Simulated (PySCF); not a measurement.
A run for PySCF: R-HF/3-21G on LiF, 2S+1 = 1, a spin state set in the input, which need not be the lowest, a point of a bond scan (R = 1.570 Å).

```python
from pyscf import gto, scf, dft, mp
from pyscf.data.elements import chemcore

mol = gto.M(
    atom='''
    Li    0.00000000    0.00000000    0.00000000
    F     0.00000000    0.00000000    1.57026100
    ''',
    basis='3-21g',
    charge=0, spin=0, verbose=3, max_memory=1800)
mf = scf.RHF(mol)
mf.conv_tol = 1e-8
mf.max_cycle = 100
mf.kernel()
if not mf.converged:
    mf = mf.newton().run(mf.mo_coeff, mf.mo_occ)
```

Program output:

```
converged SCF energy = -106.353266402379
```

The calculation finished and met its thresholds.

Cost: very roughly 0.16 core-seconds.
